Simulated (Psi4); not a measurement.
# triplet AlH3S: levels of theory compared

Wanted: a comparison of 4 runs (UHF/STO-3G, UB3LYP/6-31G*, U-wB97X-V/def2-TZVP, UHSE06/def2-TZVP) of triplet AlH3S. 

The calculation is run with Psi4 1.11.

3 further runs of the same task are left out: 1 that didn't finish, 2 set aside as unsound or not needed. Runs told in other sessions of the task aren't counted.

## 1. Starting point

AlH3S: 5 atoms, total charge 0, spin state triplet. SMILES of the parent species: `[AlH2][SH]`. The shape is that of a PBE0-D4/def2-TZVP optimisation. That shape belongs to the parent species and isn't relaxed for this state.

Bond lengths: Al1–S2 2.181 Å, Al1–H3 1.579 Å, Al1–H4 1.581 Å, S2–H5 1.344 Å. Angles: Al1–S2–H5 93.7°, S2–Al1–H3 116.5°, S2–Al1–H4 118.9°, H3–Al1–H4 124.6°.

## 2. Energy and forces at UHF/STO-3G (run 1)

Contents of alh3s.py:

```python
import psi4

psi4.set_memory('1600 MB')
psi4.set_num_threads(1)
psi4.set_output_file('alh3s.out', False)

geom = psi4.geometry("""
0 3
Al    -0.616100    -0.064200    -0.181700
S      1.129100    -0.343100     1.096600
H     -1.981700    -0.650100     0.351100
H     -0.441100     0.696000    -1.556400
H      1.959700     0.287800     0.249000
units angstrom
symmetry c1
""")

psi4.set_options({
    'basis': 'STO-3G',
    'reference': 'uhf',
    'puream': True,
    'e_convergence': 1e-09,
    'd_convergence': 1e-08,
    'scf_type': 'pk',
    'maxiter': 100,
})

energy_value = psi4.gradient('scf')
print('gradient / Eh bohr^-1')
print(energy_value.np.round(6))
```

Started as:

```sh
$ python alh3s.py
```

alh3s.out:

```text
[...]
  Running in c1 symmetry.
[...]
  Nuclear repulsion =   73.814899731463512
[...]
  Multiplicity = 3
[...]
  Nalpha       = 17
  Nbeta        = 15
[...]
    Number of basis functions: 21
[...]
   @UHF iter   1:  -633.67296923629931   -1.56736e+00   6.69431e-03 DIIS/ADIIS
[...]
   @UHF iter  15:  -633.70323376334602   -5.68434e-13   7.22810e-09 DIIS
[...]
   @S^2 Observed:                2.034848216E+00
[...]
    Orbital Energies [Eh]
    ---------------------
    Alpha Occupied:
       1A    -90.909956     2A    -57.588883     3A     -8.807555
       4A     -6.456530     5A     -6.434826     6A     -6.431328
       7A     -4.555276     8A     -2.810551     9A     -2.777792
      10A     -2.777192    11A     -1.022905    12A     -0.567786
      13A     -0.490578    14A     -0.481732    15A     -0.343320
      16A     -0.247326    17A      0.016534
    Alpha Virtual:
      18A      0.374089    19A      0.407358    20A      0.681916
      21A      0.785666
[...]
  @UHF Final Energy:  -633.70323376334602
   => Energetics <=
    Nuclear Repulsion Energy =             73.8148997314635125
    One-Electron Energy =               -1030.5307882727202013
    Two-Electron Energy =                 323.0126547779106545
    Total Energy =                       -633.7032337633461339
  UHF NO Occupations:
  HONO-2 :   15  A 1.9867638
  HONO-1 :   16  A 1.0000000
  HONO-0 :   17  A 1.0000000
  LUNO+0 :   18  A 0.0132362
  LUNO+1 :   19  A 0.0026146
[...]
 Multipole Moments:
 ------------------------------------------------------------------------------------
     Multipole            Electronic (a.u.)      Nuclear  (a.u.)        Total (a.u.)
 ------------------------------------------------------------------------------------
 L = 1.  Multiply by 2.5417464519 to convert [e a0] to [Debye]
 Dipole X            :          2.4433541           -0.4192212            2.0241329
 Dipole Y            :         -0.8016588            0.7446734           -0.0569854
 Dipole Z            :          2.5735348           -1.5994045            0.9741303
 Magnitude           :                                                    2.2470628
[...]
  -Total Gradient:
     Atom            X                  Y                   Z
    ------   -----------------  -----------------  -----------------
       1        0.094967890973    -0.010789985609     0.061102303731
       2       -0.038538332451     0.002205861395    -0.020662301812
       3       -0.043277457294    -0.012260654929     0.004896234183
       4       -0.009643980671     0.019471176420    -0.041214630412
       5       -0.003508120554     0.001373602724    -0.004121605680
[...]
```

The script printed:

```text
gradient / Eh bohr^-1
[[ 0.094968 -0.01079   0.061102]
 [-0.038538  0.002206 -0.020662]
 [-0.043277 -0.012261  0.004896]
 [-0.009644  0.019471 -0.041215]
 [-0.003508  0.001374 -0.004122]]
```

It took 1.8 s on 1 thread of AMD EPYC 7R32 (Zen 2), shared host; peak memory 0.18 GiB.

## 3. Energy and forces at UB3LYP/6-31G(d) (Cartesian functions) (run 2)

Contents of alh3s.dat:

```
memory 1.6 GB

molecule mol {
  0 3
  Al    -1.16426027    -0.12132042    -0.34336324
  S      2.13368977    -0.64836503     2.07227367
  H     -3.74487026    -1.22851095     0.66348284
  H     -0.83355819     1.31524938    -2.94116974
  H      3.70329629     0.54386318     0.47054181
  units bohr
  symmetry c1
}

set basis 6-31G*
set reference uks
set puream false
set e_convergence 1e-09
set d_convergence 1e-08
set scf_type pk
set dft_radial_points 99
set dft_spherical_points 590
set maxiter 100

e, wfn = gradient('b3lyp', return_wfn=True)
oeprop(wfn, 'DIPOLE', 'MULLIKEN_CHARGES', 'QUADRUPOLE', title='B3LYP')
```

Started as:

```sh
$ psi4 -n 1 alh3s.dat alh3s.out
```

alh3s.out:

```text
[...]
  Running in c1 symmetry.
[...]
  Nuclear repulsion =   73.814899680884807
[...]
  Multiplicity = 3
[...]
  Nalpha       = 17
  Nbeta        = 15
[...]
    Number of basis functions: 44
[...]
   @UKS iter   1:  -642.20692436457148   -1.54818e-01   5.34337e-03 DIIS/ADIIS
[...]
   @UKS iter  16:  -642.26548515233071    1.25056e-12   5.12539e-09 DIIS
[...]
   @S^2 Observed:                2.007772102E+00
[...]
    Orbital Energies [Eh]
    ---------------------
    Alpha Occupied:
       1A    -89.010041     2A    -56.010177     3A     -8.075758
       4A     -6.046085     5A     -6.035891     6A     -6.029432
       7A     -4.105750     8A     -2.660495     9A     -2.660154
      10A     -2.654677    11A     -0.857314    12A     -0.522738
      13A     -0.448200    14A     -0.425364    15A     -0.340920
      16A     -0.280804    17A     -0.108691
    Alpha Virtual:
      18A     -0.054664    19A     -0.011900    20A      0.080340
      21A      0.085816    22A      0.117817    23A      0.176436
      24A      0.185792    25A      0.196367    26A      0.256487
[...]
  @UKS Final Energy:  -642.26548515233071
   => Energetics <=
    Nuclear Repulsion Energy =             73.8148996808848068
    One-Electron Energy =               -1034.2240011343465085
    Two-Electron Energy =                 354.7373552978849602
    DFT Exchange-Correlation Energy =     -36.5937389967539275
    Empirical Dispersion Energy =           0.0000000000000000
    VV10 Nonlocal Energy =                  0.0000000000000000
    Total Energy =                       -642.2654851523307116
  UHF NO Occupations:
  HONO-2 :   15  A 1.9977862
  HONO-1 :   16  A 1.0000000
[...]
  -Total Gradient:
     Atom            X                  Y                   Z
    ------   -----------------  -----------------  -----------------
       1        0.065996269272    -0.008512234671     0.044445018755
       2       -0.045702707368     0.009389498116    -0.037447604084
       3       -0.004265723064     0.002793241796    -0.007145107295
       4       -0.009728912138    -0.001047680092    -0.002158440879
       5       -0.006298794028    -0.002623189124     0.002306882407
[...]
 Multipole Moments:
 ------------------------------------------------------------------------------------
     Multipole            Electronic (a.u.)      Nuclear  (a.u.)        Total (a.u.)
 ------------------------------------------------------------------------------------
 L = 1.  Multiply by 2.5417464519 to convert [e a0] to [Debye]
 Dipole X            :          2.5190170           -0.4192212            2.0997958
 Dipole Y            :         -0.7996791            0.7446734           -0.0550057
 Dipole Z            :          2.6023145           -1.5994045            1.0029100
 Magnitude           :                                                    2.3276590
 L = 2.  Multiply by 1.3450342976 to convert [e a0^2] to [Debye ang]
 Quadrupole XX       :       -131.2573566          108.6323043          -22.6250522
 Quadrupole XY       :          9.2853385           -8.3765250            0.9088135
[...]
  Mulliken Charges: (a.u.)
   Center  Symbol    Alpha    Beta     Spin     Total
       1    AL     7.22380  6.11424  1.10957 -0.33804
       2     S     8.38817  7.35673  1.03144  0.25510
       3     H     0.49547  0.54950 -0.05403 -0.04498
       4     H     0.49643  0.55051 -0.05408 -0.04694
       5     H     0.39612  0.42902 -0.03290  0.17486
   Total alpha = 17.00000, Total beta = 15.00000, Total charge = -0.00000
    Psi4 run time: 0:00:15.71
```

Wall time 17 s (1 thread of AMD EPYC 7R32 (Zen 2), shared host); peak memory 0.54 GiB.

Run 3 isn't shown in full; the table further down has it.

## 4. Energy and forces at UHSE06/def2-TZVP (run 4)

Contents of job.py:

```python
import psi4

psi4.set_memory(1600000000)
psi4.set_num_threads(1)
psi4.set_output_file('output.dat', False)

mol = psi4.geometry("""
0 3
Al    -1.16426027    -0.12132042    -0.34336324
S      2.13368977    -0.64836503     2.07227367
H     -3.74487026    -1.22851095     0.66348284
H     -0.83355819     1.31524938    -2.94116974
H      3.70329629     0.54386318     0.47054181
units au
symmetry c1
no_reorient
no_com
""")

options = {'basis': 'def2-TZVP', 'reference': 'uks', 'puream': True, 'e_convergence': 1e-09, 'd_convergence': 1e-08, 'scf_type': 'pk', 'dft_radial_points': 99, 'dft_spherical_points': 590, 'maxiter': 100}
psi4.set_options(options)

energy_value = psi4.gradient('hse06', molecule=mol)
print('gradient / Eh bohr^-1')
print(energy_value.np.round(6))
```

Started as:

```sh
$ python job.py
```

output.dat:

```text
[...]
  Running in c1 symmetry.
[...]
  Nuclear repulsion =   73.814899680884807
[...]
  Multiplicity = 3
[...]
  Nalpha       = 17
  Nbeta        = 15
[...]
    Number of basis functions: 92
[...]
   @UKS iter   1:  -641.97867165563071   -1.35012e-01   4.55672e-03 DIIS/ADIIS
[...]
   @UKS iter  15:  -642.06247616976498    2.11685e-10   7.04935e-09 DIIS
[...]
   @S^2 Observed:                2.013154245E+00
[...]
    Orbital Energies [Eh]
    ---------------------
    Alpha Occupied:
       1A    -89.143836     2A    -56.100635     3A     -8.114597
       4A     -6.057343     5A     -6.045376     6A     -6.039863
       7A     -4.130730     8A     -2.663843     9A     -2.661680
      10A     -2.656679    11A     -0.850574    12A     -0.509861
      13A     -0.441246    14A     -0.420555    15A     -0.336256
      16A     -0.276035    17A     -0.110730
    Alpha Virtual:
      18A     -0.062172    19A     -0.028037    20A      0.040552
      21A      0.055004    22A      0.083217    23A      0.102409
      24A      0.108435    25A      0.110823    26A      0.130245
[...]
  @UKS Final Energy:  -642.06247616976498
   => Energetics <=
    Nuclear Repulsion Energy =             73.8148996808848068
    One-Electron Energy =               -1034.6027148134612617
    Two-Electron Energy =                 353.3540869081274423
    DFT Exchange-Correlation Energy =     -34.6287479453159648
    Empirical Dispersion Energy =           0.0000000000000000
    VV10 Nonlocal Energy =                  0.0000000000000000
    Total Energy =                       -642.0624761697649774
  UHF NO Occupations:
  HONO-2 :   15  A 1.9967823
  HONO-1 :   16  A 1.0000000
[...]
 Multipole Moments:
 ------------------------------------------------------------------------------------
     Multipole            Electronic (a.u.)      Nuclear  (a.u.)        Total (a.u.)
 ------------------------------------------------------------------------------------
 L = 1.  Multiply by 2.5417464519 to convert [e a0] to [Debye]
 Dipole X            :        -16.2544019           18.1285207            1.8741187
 Dipole Y            :         11.2554481          -11.3204043           -0.0649562
 Dipole Z            :        -25.9601413           26.8855115            0.9253703
 Magnitude           :                                                    2.0911361
[...]
  -Total Gradient:
     Atom            X                  Y                   Z
    ------   -----------------  -----------------  -----------------
       1        0.058008536265    -0.008023811932     0.040099325976
       2       -0.042027282980     0.007736120769    -0.032723048719
       3       -0.004017965979     0.002421020205    -0.006330567854
       4       -0.008184206221    -0.000760742539    -0.002045443489
       5       -0.003775187695    -0.001372649801     0.001001519806
[...]
```

On the terminal:

```text
gradient / Eh bohr^-1
[[ 0.058009 -0.008024  0.040099]
 [-0.042027  0.007736 -0.032723]
 [-0.004018  0.002421 -0.006331]
 [-0.008184 -0.000761 -0.002045]
 [-0.003775 -0.001373  0.001002]]
```

Wall time 57 s (1 thread of AMD EPYC 7R32 (Zen 2), shared host); peak memory 0.74 GiB.

## 5. Overview of the runs

| run | level | Cartesian functions | integration grid | energy (Eh) | dipole moment (D) | HOMO energy (eV) | ⟨S²⟩ | wall time |
| --- | --- | --- | --- | --- | --- | --- | --- | --- |
| 1 | UHF/STO-3G | no | – | -633.703234 | 5.71 | 0.45 | 2.035 | 1.8 s |
| 2 | UB3LYP/6-31G* (Cartesian functions) | yes | 99 radial × 590 angular | -642.265485 | 5.92 | -2.96 | 2.008 | 17 s |
| 3 | U-wB97X-V/def2-TZVP | no | 99 radial × 590 angular | -642.174767 | 5.43 | -5.02 | 2.009 | 75 s |
| 4 | UHSE06/def2-TZVP | no | 99 radial × 590 angular | -642.062476 | 5.32 | -3.01 | 2.013 | 57 s |

## 6. What came out

```
                                 quantity          value
                      run 4: total energy  -642.06248 Eh
                     run 4: dipole moment         5.32 D
run 4: HOMO energy (highest over α and β)       -3.01 eV
                              run 4: ⟨S²⟩          2.013
          run 4: largest force on an atom     3.650 eV/Å
```

In words: The dipole moment (its size) runs from 5.32 D (UHSE06/def2-TZVP) to 5.92 D (UB3LYP/6-31G*). The two ends differ in method and basis. Totals of different functionals can't be ranked against each other. In run 1 the basis is minimal, so the values are rough. All runs together took 2.5 min, the longest 75 s.
